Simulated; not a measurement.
Complex: HF (SMILES F) (first 2 atoms) with HF (SMILES F); geometry from B3LYP-D3(BJ)/def2-TZVP, rigid monomers moved along the line of their centres of mass till H2···F3 is 2.53 Å.
(charge 0, multiplicity 1):
```xyz
4

F     -0.08442     0.71660    -0.14916
H     -0.04781     0.55089     0.76704
F      0.48259    -0.28270     3.09221
H      1.15747    -0.91947     3.08952
```

Interaction energies are E(AB) − E(A) − E(B) at the monomers' geometry in the complex; basis-set methods are counterpoise corrected.

Frozen-core correlation.

Programs: an electronic-structure code (Gaussian basis) for Hartree–Fock, density functionals and correlated methods. Each number belongs to the level named beside it.

Q: Give the interaction energy at the level HF/aug-cc-pVDZ.

A: -11 kJ/mol

The program is a code for electronic structure.
